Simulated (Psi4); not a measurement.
Here is a job for Psi4.
```
memory 2 GB

molecule {
-1 1
  C    -0.98280623   -0.64031730    0.00918186
  C     0.00892753    0.45680593    0.00356209
  H    -0.51469410   -1.62955370   -0.00565307
  H    -1.60234727   -0.53869636    0.89822118
  H    -1.62802750   -0.52448715   -0.85962290
  O     1.19854263    0.47422569   -0.01367611
}

set basis def2-svp

energy('scf')
print_variables()
```

Q: Estimate the number of basis functions that HF/def2-SVP run with Psi4 1.11 returns for this input.

A: 57

Q: Estimate the total energy that HF/def2-SVP returns for this input.

A: -152.0971 Eh

Q: What nuclear repulsion energy does HF/def2-SVP give?

A: 63.0125 Eh

A gas-phase anion may not be bound at this level; its values then depend on the basis.
